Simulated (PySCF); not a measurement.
Gas-phase reaction: 4 CH3CF3 ⇌ 4 CHF3 + C4H8 (1-butene)

Energies from PySCF (xtb for GFN2), thermal terms from the rigid-rotor harmonic-oscillator model, ideal gas at 1 bar. S°(298 K) at PBE0/def2-TZVP differs from the NASA 1993 table for C4H8 (1-butene) (-15 J/mol/K); whether the harmonic model or the table's entry is off was not settled. † marks an energy on the PBE0/def2-TZVP geometry and frequencies; other levels use their own. MP2 freezes the core. All species are closed-shell singlets. B3LYP is the form with VWN-RPA correlation. MP2 isn't extrapolated to the basis-set limit; its ΔH°(298 K) is 243.1 kJ in def2-SVP and 219.3 kJ in def2-TZVPP. The harmonic model lacks anharmonicity and excited electronic states, which grow with temperature; levels with a mode under 35 cm⁻¹ are left out. Internal rotation in CH3CF3, C4H8 (1-butene) is treated as a harmonic vibration of one conformer, which makes the entropy rough.

ΔH° and ΔS° at 298 K: B3LYP/def2-TZVP† 207 kJ, 186 J/K; GFN2-xTB 266 kJ, 173 J/K; MP2/def2-SVP† 243 kJ, 186 J/K.

Q: With the heat capacities included, give log10 K (1 bar) at 500, 600, 800, 1200, 1800 K from B3LYP/def2-TZVP†, GFN2-xTB, MP2/def2-SVP†.

A: 
```csv
T (K),B3LYP/def2-TZVP†,GFN2-xTB,MP2/def2-SVP†
500,-12.0,-18.9,-15.8
600,-8.5,-14.4,-11.7
800,-4.2,-8.8,-6.6
1200,-0.1,-3.3,-1.7
1800,2.6,0.2,1.5
```
